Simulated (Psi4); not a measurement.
**H2SO4 (sulfuric acid): TPSSh/cc-pVDZ**

Aim: the vertical singlet–triplet gap of H2SO4 (sulfuric acid) at TPSSh/cc-pVDZ, from 2 runs. 

The calculation is run with Psi4 1.11.

1 further run of the same task is left out (set aside as unsound or not needed). Runs told in other sessions of the task aren't counted.

## (1) The molecule

H2SO4: 7 atoms, total charge 0, spin state singlet. As SMILES, `O=S(=O)(O)O`. The coordinates come from a PBE0-D4/def2-TZVP relaxation. This is one conformer, not always the lowest.

Bond lengths: O1–S2 1.416 Å, S2–O3 1.416 Å, S2–O4 1.580 Å, S2–O5 1.580 Å, O4–H6 0.967 Å, O5–H7 0.967 Å. Angles: O1–S2–O3 123.9°, O1–S2–O4 105.7°, O1–S2–O5 108.7°, O3–S2–O4 108.7°, O3–S2–O5 105.7°, O4–S2–O5 102.2°, S2–O4–H6 108.9°, S2–O5–H7 108.9°.

## (2) The energy at TPSSh/cc-pVDZ

Contents of h2o4s.json:

```json
{
 "schema_name": "qcschema_input",
 "schema_version": 1,
 "molecule": {
  "schema_name": "qcschema_molecule",
  "schema_version": 2,
  "symbols": ["O", "S", "O", "O", "O", "H", "H"],
  "geometry": [-1.84652699, -0.7017498, -2.48028444, -0.82206866, -0.24054324, -0.05181629, -2.20670878, -0.48429901, 2.22483126, 0.33862002, 2.50817679, -0.17485636, 1.60987658, -1.93800863, 0.29766966, 0.58453008, 3.12226219, 1.5290152, 2.34229663, -2.26580052, -1.34454014],
  "molecular_charge": 0,
  "molecular_multiplicity": 1,
  "fix_symmetry": "c1",
  "fix_com": true,
  "fix_orientation": true
 },
 "driver": "energy",
 "model": {
  "method": "tpssh",
  "basis": "cc-pVDZ"
 },
 "keywords": {
  "puream": true,
  "e_convergence": 1e-09,
  "d_convergence": 1e-08,
  "scf_type": "pk",
  "dft_radial_points": 99,
  "dft_spherical_points": 590,
  "scf_properties": ["MULLIKEN_CHARGES", "MAYER_INDICES", "QUADRUPOLE"]
 }
}
```

Launch:

```bash
$ psi4 --qcschema h2o4s.json -n 1 --memory 2200MB
```

stdout:

```text
[...]
  Running in c1 symmetry.
[...]
  Nuclear repulsion =  290.956748027127333
[...]
  Multiplicity = 1
[...]
  Nalpha       = 25
  Nbeta        = 25
[...]
    Number of basis functions: 84
[...]
   @RKS iter   1:  -699.82499931370819    7.87392e-01   1.26650e-02 ADIIS/DIIS
[...]
   @RKS iter  11:  -700.22820302763023   -2.66027e-11   6.87185e-09 DIIS
[...]
    Orbital Energies [Eh]
    ---------------------
    Doubly Occupied:
       1A    -89.013550     2A    -19.137082     3A    -19.137069
       4A    -19.077622     5A    -19.077620     6A     -8.116903
       7A     -6.067358     8A     -6.066725     9A     -6.065786
      10A     -1.186042    11A     -1.063434    12A     -1.039708
      13A     -1.025574    14A     -0.675555    15A     -0.609541
      16A     -0.508792    17A     -0.493442    18A     -0.463843
      19A     -0.419129    20A     -0.394117    21A     -0.363104
      22A     -0.354443    23A     -0.315965    24A     -0.314755
      25A     -0.301787
[...]
  @RKS Final Energy:  -700.22820302763023
   => Energetics <=
    Nuclear Repulsion Energy =            290.9567480271273325
    One-Electron Energy =               -1542.1189037663255021
    Two-Electron Energy =                 606.1285507461078623
    DFT Exchange-Correlation Energy =     -55.1945980345399434
    Empirical Dispersion Energy =           0.0000000000000000
    VV10 Nonlocal Energy =                  0.0000000000000000
    Total Energy =                       -700.2282030276302294
[...]
 Multipole Moments:
 ------------------------------------------------------------------------------------
     Multipole            Electronic (a.u.)      Nuclear  (a.u.)        Total (a.u.)
 ------------------------------------------------------------------------------------
 L = 1.  Multiply by 2.5417464519 to convert [e a0] to [Debye]
 Dipole X            :         28.2279367          -27.0641852            1.1637515
 Dipole Y            :          8.2598374           -7.9192754            0.3405621
 Dipole Z            :          1.7790348           -1.7057046            0.0733301
 Magnitude           :                                                    1.2147746
 L = 2.  Multiply by 1.3450342976 to convert [e a0^2] to [Debye ang]
 Quadrupole XX       :       -130.5940158          104.5255125          -26.0685033
 Quadrupole XY       :         -1.6059834            0.4327361           -1.1732472
[...]
  Mulliken Charges: (a.u.)
   Center  Symbol    Alpha    Beta     Spin     Total
       1     O     4.20217  4.20217  0.00000 -0.40434
       2     S     7.50167  7.50167  0.00000  0.99666
       3     O     4.20218  4.20218  0.00000 -0.40435
       4     O     4.14302  4.14302  0.00000 -0.28604
       5     O     4.14302  4.14302  0.00000 -0.28604
       6     H     0.40397  0.40397  0.00000  0.19206
       7     H     0.40397  0.40397  0.00000  0.19206
   Total alpha = 25.00000, Total beta = 25.00000, Total charge =  0.00000
  Mayer Bond Indices:
[...]
```

The result, in JSON:

```text
{
 "driver": "energy",
 "model": {
  "method": "tpssh",
  "basis": "cc-pVDZ"
 },
 "success": true,
 "return_result": -700.2282030276302,
 "properties": {
  "calcinfo_nbasis": 84,
  "calcinfo_nmo": 84,
  "calcinfo_nalpha": 25,
  "calcinfo_nbeta": 25,
  "calcinfo_natom": 7,
  "nuclear_repulsion_energy": 290.95674802712733,
  "return_energy": -700.2282030276302,
  "scf_one_electron_energy": -1542.1189037663255,
  "scf_two_electron_energy": 606.1285507461079,
  "scf_xc_energy": -55.19459803453994,
  "scf_dipole_moment": [1.1637514502360382, 0.3405620542811114, 0.07333014420301454],
  "scf_total_energy": -700.2282030276302,
  "scf_iterations": 11
 }
}
```

Wall time 63 s (1 thread of Intel Xeon Platinum 8259CL at 2.50GHz (Skylake/Cascade Lake), shared host); peak memory 1.5 GiB.

## (3) The triplet at the same level

Contents of calc.py:

```python
import psi4

psi4.set_memory(2200000000)
psi4.set_num_threads(1)
psi4.core.set_output_file('psi4.out', False)

m = psi4.geometry("""
0 3
O     -1.84652699    -0.70174980    -2.48028444
S     -0.82206866    -0.24054324    -0.05181629
O     -2.20670878    -0.48429901     2.22483126
O      0.33862002     2.50817679    -0.17485636
O      1.60987658    -1.93800863     0.29766966
H      0.58453008     3.12226219     1.52901520
H      2.34229663    -2.26580052    -1.34454014
units bohr
symmetry c1
no_reorient
no_com
""")

psi4.set_options({
    'basis': 'cc-pVDZ',
    'reference': 'uks',
    'puream': True,
    'e_convergence': 1e-09,
    'd_convergence': 1e-08,
    'scf_type': 'pk',
    'dft_radial_points': 99,
    'dft_spherical_points': 590,
    'maxiter': 100,
})

e = psi4.energy('tpssh')
print('E =', round(e, 9))
```

Launch:

```bash
$ python calc.py
```

psi4.out:

```text
[...]
  Running in c1 symmetry.
[...]
  Nuclear repulsion =  290.956748027127333
[...]
  Multiplicity = 3
[...]
  Nalpha       = 26
  Nbeta        = 24
[...]
    Number of basis functions: 84
[...]
   @UKS iter   1:  -699.60825382832070    1.00414e+00   1.10253e-02 ADIIS/DIIS
[...]
   @UKS iter  20:  -699.93898461837341   -1.70530e-12   6.22766e-09 DIIS
[...]
   @S^2 Observed:                2.006762501E+00
[...]
    Orbital Energies [Eh]
    ---------------------
    Alpha Occupied:
       1A    -89.029884     2A    -19.182480     3A    -19.182466
       4A    -19.141778     5A    -19.141774     6A     -8.138864
       7A     -6.088303     8A     -6.087750     9A     -6.087674
      10A     -1.233353    11A     -1.107395    12A     -1.092620
      13A     -1.087564    14A     -0.711546    15A     -0.642427
      16A     -0.561624    17A     -0.544532    18A     -0.508216
      19A     -0.473660    20A     -0.454572    21A     -0.412547
      22A     -0.412202    23A     -0.379802    24A     -0.378922
      25A     -0.365824    26A     -0.046349
    Alpha Virtual:
[...]
  @UKS Final Energy:  -699.93898461837341
   => Energetics <=
    Nuclear Repulsion Energy =            290.9567480271273325
    One-Electron Energy =               -1540.0117701612709880
    Two-Electron Energy =                 604.2025769614308501
    DFT Exchange-Correlation Energy =     -55.0865394456606552
    Empirical Dispersion Energy =           0.0000000000000000
    VV10 Nonlocal Energy =                  0.0000000000000000
    Total Energy =                       -699.9389846183734107
  UHF NO Occupations:
  HONO-2 :   24  A 1.9988559
  HONO-1 :   25  A 1.0000000
[...]
 Multipole Moments:
 ------------------------------------------------------------------------------------
     Multipole            Electronic (a.u.)      Nuclear  (a.u.)        Total (a.u.)
 ------------------------------------------------------------------------------------
 L = 1.  Multiply by 2.5417464519 to convert [e a0] to [Debye]
 Dipole X            :         27.2997695          -27.0641852            0.2355843
 Dipole Y            :          7.9881869           -7.9192754            0.0689115
 Dipole Z            :          1.7205422           -1.7057046            0.0148376
 Magnitude           :                                                    0.2459042
[...]
```

The script printed:

```text
E = -699.938984618
```

It took 2.2 min on 1 thread of Intel Xeon Platinum 8259CL at 2.50GHz (Skylake/Cascade Lake), shared host; peak memory 1.5 GiB.

## (4) What came out

At TPSSh/cc-pVDZ:

| quantity | value |
| --- | --- |
| singlet: total energy | -700.22820 Eh |
| singlet: dipole moment | 3.09 D |
| singlet: HOMO energy | -8.21 eV |
| singlet: LUMO energy | 0.37 eV |
| singlet: HOMO–LUMO gap | 8.59 eV |
| triplet: total energy | -699.93898 Eh |
| triplet: dipole moment | 0.63 D |
| triplet: HOMO energy (highest over α and β) | -1.26 eV |
| triplet: ⟨S²⟩ | 2.007 |
| vertical energy of the triplet above the singlet | 7.870 eV |

What this shows: At this shape the triplet lies 7.87 eV (181 kcal/mol) above the singlet. Mulliken charges (singlet) run from -0.40 on O3 to +1.00 on S2.
